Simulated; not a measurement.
The molecule OH, multiplicity 2 (the spin of the measured ground state).

D_e counts from the fitted minimum to each atom's lowest state at the same level, without counterpoise.

Correlated levels freeze the cores.

Run with an electronic-structure code (Gaussian orbitals).

```json
[
 {"level": "SVWN5/def2-TZVPP", "bond energy D_e (kJ/mol)": "…"},
 {"level": "r2SCAN/def2-TZVPP", "bond energy D_e (kJ/mol)": "451.7"},
 {"level": "B97M-V/def2-TZVPP", "bond energy D_e (kJ/mol)": "446.7"},
 {"level": "B3LYP/def2-TZVPP", "bond energy D_e (kJ/mol)": "450.1"},
 {"level": "PBE0/def2-TZVPP", "bond energy D_e (kJ/mol)": "439.8"},
 {"level": "CAM-B3LYP/def2-TZVPP", "bond energy D_e (kJ/mol)": "450.8"},
 {"level": "B2PLYP/def2-TZVPP", "bond energy D_e (kJ/mol)": "442.3"},
 {"level": "CCSD/aug-cc-pVQZ", "bond energy D_e (kJ/mol)": "437.6"},
 {"level": "CCSD(T)/aug-cc-pVQZ", "bond energy D_e (kJ/mol)": "444.4"}
]
```

Problem. Complete the blanks.

Solution. 
- SVWN5/def2-TZVPP, bond energy D_e (kJ/mol): 516.8

The program is an electronic-structure code.
